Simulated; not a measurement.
Consider the isomerisation: `COC(F)OC` → `CCOC(O)F`.

Isolated molecules relaxed with PBE0-D4/def2-TZVP; ΔE leaves out vibrations. CBS: MP2 limit from def2 TZ/QZ plus the TZ coupled-cluster correction, frozen cores. DFT in def2-TZVPP. One conformer a species, not always the lowest.

`COC(F)OC`:

Cartesian coordinates in Å:
```
C -1.331 1.268 -0.858
O -0.046 0.773 -0.545
C 0.065 0.274 0.725
F 0.018 1.287 1.636
O 1.274 -0.328 0.885
C 1.410 -1.527 0.152
H -1.563 2.165 -0.277
H -2.102 0.510 -0.673
H -1.324 1.517 -1.918
H -0.777 -0.405 0.956
H 2.364 -1.963 0.443
H 0.605 -2.232 0.398
H 1.405 -1.338 -0.924
```

`CCOC(O)F`:

```xyz
13

C     1.597    0.184    0.090
C     0.365    0.982   -0.273
O    -0.800    0.587    0.439
C    -1.485   -0.476   -0.091
O    -0.969   -1.699    0.247
F    -2.754   -0.363    0.398
H     1.781    0.234    1.165
H     1.497   -0.863   -0.198
H     2.468    0.601   -0.423
H     0.168    0.924   -1.352
H     0.505    2.035   -0.022
H    -1.531   -0.439   -1.186
H    -0.843   -1.708    1.204
```

```csv
level,ΔE (eV)
r2SCAN-D4,-0.58
r2SCAN,-0.58
```

(1) What does CCSD(T)/CBS give? (Best estimate.)

Largest T1 diagnostic among the species: 0.011.

Answers

(1) Computed: -0.61 eV. The listed levels differ from it by 0.03, 0.03 eV.

In def2-TZVPP, CCSD(T) changes the Hartree–Fock value by −0.09 eV (the triples alone add −0.00 eV) and MP2 changes it by −0.13 eV.

CCSD(T)/CBS has its own doubt, a few kJ/mol and more with outer-core shells, so smaller differences from it don't rank the levels.

Wall times of runs on species here (13 atoms): PBE0-D4/def2-TZVPP single point (2 runs), 1.4 to 3.4 s each; r2SCAN-D4/def2-TZVPP single point (2 runs), 2 to 3 s each; CCSD(T)/def2-TZVPP single point (2 runs), 3.7 to 11 s each; PBE0-D4/def2-TZVP relaxation (2 runs), 6 to 18 s each. They ran on one NVIDIA H100 GPU, with 2 threads of AMD EPYC 7R13. The hosts and some GPUs were shared, and the program was a development build.
